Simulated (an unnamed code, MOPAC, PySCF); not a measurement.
Scan of CH2, singlet (an excited state: the ground state is a triplet): symmetric bend, bond length relaxed. Scanned: H-C-H angle. Other coordinates (C-H bond length) were minimised at PBE0/def2-TZVP.

Cartesian coordinates as functions of the variables (Å; names that start with a are angles):
```
C  0  0  0
H  r*sin(a/2)  0  r*cos(a/2)
H  -r*sin(a/2)  0  r*cos(a/2)
```

- RKS-B3LYP/6-311+G** = restricted B3LYP/6-311+G**, spherical d in PySCF
- PBE/def2-TZVP (PySCF)
- PM3, restricted, heats of formation (MOPAC)
- RKS-B3LYP/6-31G* = restricted B3LYP/6-31G*, spherical d in PySCF
- CCSDT/cc-pVTZ = unnamed code with CCSDT on RHF/cc-pVTZ, frozen core
- CCSD(T)/aug-cc-pVQZ = CCSD(T) on RHF/aug-cc-pVQZ, frozen core run with the unnamed code

Energies in kcal/mol, each method relative to its own lowest point.

```json
[
 {"a / °": "180", "RKS-B3LYP/6-311+G**": "30.6", "PBE": "—", "PM3": "24.7", "RKS-B3LYP/6-31G*": "35.5", "CCSDT/cc-pVTZ": "—", "CCSD(T)/aug-cc-pVQZ": "30.7"},
 {"a / °": "169.60", "RKS-B3LYP/6-311+G**": "29.3", "PBE": "—", "PM3": "23.8", "RKS-B3LYP/6-31G*": "34.1", "CCSDT/cc-pVTZ": "—", "CCSD(T)/aug-cc-pVQZ": "29.5"},
 {"a / °": "161.60", "RKS-B3LYP/6-311+G**": "26.8", "PBE": "—", "PM3": "21.8", "RKS-B3LYP/6-31G*": "31.2", "CCSDT/cc-pVTZ": "—", "CCSD(T)/aug-cc-pVQZ": "27.0"},
 {"a / °": "153.60", "RKS-B3LYP/6-311+G**": "23.0", "PBE": "—", "PM3": "18.8", "RKS-B3LYP/6-31G*": "27.0", "CCSDT/cc-pVTZ": "22.2", "CCSD(T)/aug-cc-pVQZ": "23.2"},
 {"a / °": "145.60", "RKS-B3LYP/6-311+G**": "18.5", "PBE": "—", "PM3": "15.1", "RKS-B3LYP/6-31G*": "21.9", "CCSDT/cc-pVTZ": "18.2", "CCSD(T)/aug-cc-pVQZ": "18.6"},
 {"a / °": "137.60", "RKS-B3LYP/6-311+G**": "13.6", "PBE": "—", "PM3": "11.1", "RKS-B3LYP/6-31G*": "16.3", "CCSDT/cc-pVTZ": "13.5", "CCSD(T)/aug-cc-pVQZ": "13.6"},
 {"a / °": "129.60", "RKS-B3LYP/6-311+G**": "8.9", "PBE": "9.4", "PM3": "7.1", "RKS-B3LYP/6-31G*": "10.9", "CCSDT/cc-pVTZ": "8.8", "CCSD(T)/aug-cc-pVQZ": "8.8"},
 {"a / °": "121.60", "RKS-B3LYP/6-311+G**": "4.7", "PBE": "5.2", "PM3": "3.7", "RKS-B3LYP/6-31G*": "6.1", "CCSDT/cc-pVTZ": "4.7", "CCSD(T)/aug-cc-pVQZ": "4.6"},
 {"a / °": "113.60", "RKS-B3LYP/6-311+G**": "1.7", "PBE": "2.0", "PM3": "1.2", "RKS-B3LYP/6-31G*": "2.4", "CCSDT/cc-pVTZ": "1.7", "CCSD(T)/aug-cc-pVQZ": "1.6"},
 {"a / °": "105.60", "RKS-B3LYP/6-311+G**": "0.0", "PBE": "0.2", "PM3": "0.0", "RKS-B3LYP/6-31G*": "0.3", "CCSDT/cc-pVTZ": "0.0", "CCSD(T)/aug-cc-pVQZ": "0.0"},
 {"a / °": "97.60", "RKS-B3LYP/6-311+G**": "0.0", "PBE": "0.0", "PM3": "0.5", "RKS-B3LYP/6-31G*": "0.0", "CCSDT/cc-pVTZ": "0.1", "CCSD(T)/aug-cc-pVQZ": "0.1"},
 {"a / °": "89.60", "RKS-B3LYP/6-311+G**": "1.9", "PBE": "1.6", "PM3": "3.0", "RKS-B3LYP/6-31G*": "1.8", "CCSDT/cc-pVTZ": "2.0", "CCSD(T)/aug-cc-pVQZ": "2.1"},
 {"a / °": "81.60", "RKS-B3LYP/6-311+G**": "6.0", "PBE": "5.3", "PM3": "7.9", "RKS-B3LYP/6-31G*": "6.0", "CCSDT/cc-pVTZ": "6.1", "CCSD(T)/aug-cc-pVQZ": "6.3"},
 {"a / °": "73.60", "RKS-B3LYP/6-311+G**": "12.3", "PBE": "11.2", "PM3": "14.9", "RKS-B3LYP/6-31G*": "12.6", "CCSDT/cc-pVTZ": "12.5", "CCSD(T)/aug-cc-pVQZ": "12.7"},
 {"a / °": "65.60", "RKS-B3LYP/6-311+G**": "20.9", "PBE": "19.3", "PM3": "23.4", "RKS-B3LYP/6-31G*": "21.8", "CCSDT/cc-pVTZ": "21.2", "CCSD(T)/aug-cc-pVQZ": "21.4"},
 {"a / °": "60", "RKS-B3LYP/6-311+G**": "28.4", "PBE": "26.3", "PM3": "30.1", "RKS-B3LYP/6-31G*": "29.7", "CCSDT/cc-pVTZ": "28.6", "CCSD(T)/aug-cc-pVQZ": "28.8"}
]
```

A dash means that the run gave no value there, or that the column was ended at a point which the program doubted or which failed a test of continuity chosen for this set; such a test can also cut sound points.
